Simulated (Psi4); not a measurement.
Here is a job for Psi4.
```
memory 2 GB

molecule {
0 2
  C    -0.00487805   -0.07714410    0.26394931
  C     0.19855614   -0.71836459   -0.91636831
  C    -0.06383047    0.73604089   -0.99191477
  C    -0.10307189   -0.06938417    1.60220965
  H     0.40079764   -1.59828163   -1.47223199
  H     0.74883323    1.41662743   -1.23105220
  H    -1.02322444    1.09027825   -1.35918325
  H     0.02216024   -0.97349051    2.17299880
  H    -0.30922107    0.83797828    2.14221335
}

set basis 6-31g
set reference uks

energy('tpss')
print_variables()
```

Question: What does this run give for the <S^2>, dipole moment?

Answer: 
<S^2>: 0.771
dipole moment: 0.20 D

These values belong to the state on which the SCF converged, which isn't shown to be the lowest.
